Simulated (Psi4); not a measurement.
**SiH2 (SMILES [SiH2]) at B3LYP/def2-TZVPP (sweep point 4)**

Aim: the vertical singlet–triplet gap of SiH2 at B3LYP/def2-TZVPP (sweep point 4), from 2 runs. Input form: a Python script.

The calculation is run with Psi4 1.11.

### Step 1. The molecule

SiH2: 3 atoms, total charge 0, spin state singlet. As SMILES, `[SiH2]`. Geometry: relaxed at PBE0-D4/def2-TZVP.

Bond lengths: Si1–H2 1.525 Å, Si1–H3 1.525 Å. Angles: H2–Si1–H3 91.2°.

### Step 2. A single-point energy at B3LYP/def2-TZVPP (sweep point 4)

The input, calc.py:

```python
import psi4

psi4.set_memory('1600 MB')
psi4.set_num_threads(1)
psi4.core.set_output_file('output.dat', False)

molecule = psi4.geometry("""
0 1
Si    -0.491200     0.468600    -0.213600
H      0.840300     0.578600     0.522500
H     -0.349100    -1.047200    -0.308900
units angstrom
symmetry c1
""")

options = {'basis': 'def2-TZVPP', 'puream': True, 'scf_type': 'pk', 'dft_radial_points': 99, 'dft_spherical_points': 590}
psi4.set_options(options)

e_tot = psi4.energy('b3lyp')
print('E =', round(e_tot, 9))
```

The run is started by

```
$ python calc.py
```

output.dat:

```text
[...]
  Running in c1 symmetry.
[...]
  Nuclear repulsion =    9.956246036569164
[...]
  Multiplicity = 1
[...]
  Nalpha       = 8
  Nbeta        = 8
[...]
    Number of basis functions: 70
[...]
   @RKS iter   1:  -290.60939820006303   -3.58565e-01   4.24101e-03 ADIIS/DIIS
[...]
   @RKS iter   6:  -290.64154576278634   -9.82364e-08   2.64580e-07 DIIS
[...]
    Orbital Energies [Eh]
    ---------------------
    Doubly Occupied:
       1A    -66.136735     2A     -5.294072     3A     -3.657812
       4A     -3.649249     5A     -3.646642     6A     -0.508902
       7A     -0.330043     8A     -0.246410
[...]
  @RKS Final Energy:  -290.64154576278634
   => Energetics <=
    Nuclear Repulsion Energy =              9.9562460365691638
    One-Electron Energy =                -421.8462552901746676
    Two-Electron Energy =                 138.6533473185295406
    DFT Exchange-Correlation Energy =     -17.4048838277103393
    Empirical Dispersion Energy =           0.0000000000000000
    VV10 Nonlocal Energy =                  0.0000000000000000
    Total Energy =                       -290.6415457627863361
[...]
 Multipole Moments:
 ------------------------------------------------------------------------------------
     Multipole            Electronic (a.u.)      Nuclear  (a.u.)        Total (a.u.)
 ------------------------------------------------------------------------------------
 L = 1.  Multiply by 2.5417464519 to convert [e a0] to [Debye]
 Dipole X            :         -1.3826933            1.3986185            0.0159251
 Dipole Y            :          1.2203939           -1.2344223           -0.0140284
 Dipole Z            :          0.0000001            0.0000000            0.0000001
 Magnitude           :                                                    0.0212227
[...]
```

The script printed:

```text
E = -290.641545763
```

Run time: 2.5 s. Hardware: 1 thread of AMD EPYC 9R45 (Zen 5), shared host; peak memory 0.58 GiB.

### Step 3. The triplet at the same level

The input, calc.py:

```python
import psi4

psi4.set_memory('1600 MB')
psi4.set_num_threads(1)
psi4.set_output_file('run.log', False)

molecule = psi4.geometry("""
0 3
Si    -0.491200     0.468600    -0.213600
H      0.840300     0.578600     0.522500
H     -0.349100    -1.047200    -0.308900
symmetry c1
""")

psi4.set_options({
    'reference': 'uks',
    'puream': True,
    'scf_type': 'pk',
    'dft_radial_points': 99,
    'dft_spherical_points': 590,
    'maxiter': 150,
})

e = psi4.energy("b3lyp/def2-TZVPP", molecule=molecule)
print('E =', round(e, 9))
for k, v in sorted(psi4.core.scalar_variables().items()):
    print(f'{k:45s} {v:18.10f}')
```

The run is started by

```
$ python calc.py
```

run.log:

```text
[...]
  Running in c1 symmetry.
[...]
  Nuclear repulsion =    9.956246036569164
[...]
  Multiplicity = 3
[...]
  Nalpha       = 9
  Nbeta        = 7
[...]
    Number of basis functions: 70
[...]
   @UKS iter   1:  -290.55307224100511   -3.02239e-01   4.58449e-03 ADIIS/DIIS
[...]
   @UKS iter   7:  -290.59414392263108   -3.42517e-08   6.41455e-07 DIIS
[...]
   @S^2 Observed:                2.002113693E+00
[...]
    Orbital Energies [Eh]
    ---------------------
    Alpha Occupied:
       1A    -66.142348     2A     -5.301323     3A     -3.662147
       4A     -3.661220     5A     -3.656500     6A     -0.532263
       7A     -0.344038     8A     -0.297613     9A     -0.200255
    Alpha Virtual:
      10A     -0.001350    11A      0.043554    12A      0.146986
      13A      0.162636    14A      0.164400    15A      0.170231
      16A      0.176868    17A      0.182726    18A      0.183656
      19A      0.273502    20A      0.351756    21A      0.417768
      22A      0.479968    23A      0.719361    24A      0.759729
      25A      0.776312    26A      0.796548    27A      0.837784
[...]
  @UKS Final Energy:  -290.59414392263108
   => Energetics <=
    Nuclear Repulsion Energy =              9.9562460365691638
    One-Electron Energy =                -421.7172141307373181
    Two-Electron Energy =                 138.5620058697505783
    DFT Exchange-Correlation Energy =     -17.3951816982135696
    Empirical Dispersion Energy =           0.0000000000000000
    VV10 Nonlocal Energy =                  0.0000000000000000
    Total Energy =                       -290.5941439226311331
[...]
 Multipole Moments:
 ------------------------------------------------------------------------------------
     Multipole            Electronic (a.u.)      Nuclear  (a.u.)        Total (a.u.)
 ------------------------------------------------------------------------------------
 L = 1.  Multiply by 2.5417464519 to convert [e a0] to [Debye]
 Dipole X            :         -1.5912639            1.3986185           -0.1926454
 Dipole Y            :          1.4044649           -1.2344223            0.1700426
 Dipole Z            :         -0.0000000            0.0000000           -0.0000000
 Magnitude           :                                                    0.2569567
[...]
```

On the terminal:

```text
E = -290.594143923
CURRENT ENERGY                                   -290.5941439226
CURRENT REFERENCE ENERGY                         -290.5941439226
DD SOLVATION ENERGY                                 0.0000000000
DFT FUNCTIONAL TOTAL ENERGY                      -290.5941439226
DFT TOTAL ENERGY                                 -290.5941439226
DFT VV10 ENERGY                                     0.0000000000
DFT XC ENERGY                                     -17.3951816982
GRID ELECTRONS ALPHA                                9.0000000620
GRID ELECTRONS BETA                                 7.0000000495
GRID ELECTRONS TOTAL                               16.0000001116
NUCLEAR REPULSION ENERGY                            9.9562460366
ONE-ELECTRON ENERGY                              -421.7172141307
PCM POLARIZATION ENERGY                             0.0000000000
PE ENERGY                                           0.0000000000
SCF ITERATION ENERGY                             -290.5941439226
SCF ITERATIONS                                      7.0000000000
SCF TOTAL ENERGY                                 -290.5941439226
TWO-ELECTRON ENERGY                               138.5620058698
XC GRID RADIAL POINTS                              99.0000000000
XC GRID SPHERICAL POINTS                          590.0000000000
XC GRID TOTAL POINTS                           168273.0000000000
```

Wall time 3.9 s (1 thread of AMD EPYC 9R45 (Zen 5), shared host); peak memory 0.58 GiB.

### Step 4. Results

At B3LYP/def2-TZVPP (sweep point 4):

```
                                        quantity          value
                           singlet: total energy  -290.64155 Eh
                          singlet: dipole moment         0.05 D
                            singlet: HOMO energy       -6.71 eV
                            singlet: LUMO energy       -3.30 eV
                          singlet: HOMO–LUMO gap        3.40 eV
                           triplet: total energy  -290.59414 Eh
                          triplet: dipole moment         0.65 D
     triplet: HOMO energy (highest over α and β)       -5.45 eV
      triplet: LUMO energy (lowest over α and β)       -4.61 eV
                                   triplet: ⟨S²⟩          2.002
vertical energy of the triplet above the singlet       1.290 eV
```

What this shows: At this shape the triplet lies 1.29 eV (124 kJ/mol) above the singlet.
